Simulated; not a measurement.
The input, for the program:

```yaml
crystal:
  periodic: [false, false, false]
  atoms:
    - {symbol: B, position_ang: [0.000000, 0.000000, 1.498600]}
    - {symbol: C, position_ang: [0.000000, 0.000000, 0.129600]}
    - {symbol: Ge, position_ang: [0.000000, 0.000000, -1.628200]}
basis:
  gaussian: {orbitals: cc-pVDZ}
total_charge: 1
magnetization: {spin_polarized: false, initial_magnetization: 2}
correlation: {method: ccsdt_q, electrons: outside_noble_gas}
```

```sh
$ dft run in.yaml --threads 1 --pin off --events-out ev --progress --plain --max-ram 2393MiB
```

Roughly how long does this take on 1 thread of Intel Xeon, shared host, and how much host memory?

95 s wall and 0.46 GiB.

```
1024 factors; integrals over basis functions are off by at most 2.2e-7 eV
mean field evaluation 1: about -58150.7675 eV, gradient 5.2e1 eV
mean field evaluation 2: about -58150.7726 eV, gradient 5.2e1 eV
mean field evaluation 4: about -58162.3014 eV, gradient 1.1e1 eV
mean field evaluation 8: about -58163.1066 eV, gradient 2.8e-1 eV
mean field evaluation 16: about -58162.9891 eV, gradient 3.8e0 eV
mean field evaluation 32: about -58160.9768 eV, gradient 5.9e-2 eV
mean field evaluation 64: about -58160.9769 eV, gradient 2.3e-6 eV
mean field evaluation 96: about -58158.4437 eV, gradient 2.6e0 eV
mean field evaluation 128: about -58160.9715 eV, gradient 4.6e-1 eV
mean field evaluation 160: about -58157.9872 eV, gradient 4.5e-2 eV
...
mean field -58163.10709169 eV, -2137.4547612497 hartree, gradient 2.6e-6 eV, S^2 2.000000; 9 other end points of the search recorded, 0 dependent functions left out
...
determinant -58163.10709169 eV, -2137.4547612497 hartree, with singles and doubles -58169.13512354 eV, -2137.6762873342 hartree
determinant -58160.97686718 eV, -2137.3764769428 hartree, with singles and doubles -58167.78047184 eV, -2137.6265048026 hartree
determinant -58160.48133926 eV, -2137.3582666275 hartree, with singles and doubles -58166.54270605 eV, -2137.5810177486 hartree
determinant -58157.98723071 eV, -2137.2666098291 hartree, with singles and doubles -58165.11548872 eV, -2137.5285684791 hartree
16 core orbitals not correlated: weight in the atoms' cores, before any rotation towards them, 0.998 or more for the frozen orbitals, at most 0.001 for the correlated occupied ones
reference -58163.10709169 eV, -2137.4547612497 hartree; 6, 4 occupied and 33, 35 virtual orbitals, 1024 factors
second order -5.16010939 eV of doubles, -0.05152001 eV of singles
...
cycle  13  -6.35008056 eV  change   -1.6e-5 eV  update   9.4e-5
cycle  14  -6.35018108 eV  change   -1.0e-4 eV  update   5.4e-5
cycle  15  -6.35020518 eV  change   -2.4e-5 eV  update   3.1e-5
cycle  16  -6.35019821 eV  change    7.0e-6 eV  update   1.8e-5
cycle  17  -6.35019255 eV  change    5.7e-6 eV  update   1.1e-5
cycle  18  -6.35018292 eV  change    9.6e-6 eV  update   7.0e-6
cycle  19  -6.35018187 eV  change    1.1e-6 eV  update   4.3e-6
cycle  20  -6.35018562 eV  change   -3.7e-6 eV  update   2.9e-6
cycle  21  -6.35018816 eV  change   -2.5e-6 eV  update   1.6e-6
cycle  22  -6.35018888 eV  change   -7.2e-7 eV  update   1.0e-6
perturbative correction -0.02163908 eV, -0.0007952214 hartree
Total energy: -58169.47891964 eV, -2137.6889216080 hartree
```
